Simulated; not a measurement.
Antifluorite Na₂Se was calculated with r²SCAN-D4 (plane waves, PAW).

Numerical settings: plane-wave cutoff 500 eV, 10×10×10 k mesh, Fermi–Dirac smearing 0.05 eV, scalar-relativistic PAW data made under PBE.

Cell (relaxed at this level):

```yaml
crystal:
  lattice:
    - [0.00000, 3.38217, 3.38217]
    - [3.38217, 0.00000, 3.38217]
    - [3.38217, 3.38217, 0.00000]
  atoms:
    - { symbol: Na, position: [0.25000, 0.25000, 0.25000] }
    - { symbol: Na, position: [0.75000, 0.75000, 0.75000] }
    - { symbol: Se, position: [0.00000, 0.00000, 0.00000] }
```

**Question.** Estimate the band gap that the calculation returns.

**Answer.** 
* **band gap**: 2.69 eV (on the SCF k mesh)

Spin–orbit coupling is not included.

The computed numbers hold no vibrational or temperature effects.

The result took about 23 core-seconds (a rough figure).
